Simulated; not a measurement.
Cubic perovskite CsSnBr₃, treated with r²SCAN+SOC (PAW).

Settings: plane-wave cutoff 560 eV, 6×6×6 k mesh, Fermi–Dirac smearing 0.01 eV, PAW data made under PBE.

Properties against volume:

| V (Å³/atom) | P (GPa) | direct gap at Γ (eV) |
|---|---|---|
| 37.216 | 1.51 | 5.743 |
| 38.008 | 0.98 | 5.699 |
| 38.800 | 0.46 | 5.658 |
| 39.592 | 0.00 | 5.620 |
| 40.383 | -0.42 | 5.583 |
| 41.175 | -0.79 | 5.547 |
| 41.967 | -1.12 | 5.513 |

The fundamental gap (0.28 eV at the equilibrium volume, with added k points) lies elsewhere than Γ–Γ.

Note: the relaxation could not lower the start's symmetry, so the cell can be a saddle point above a distorted one.
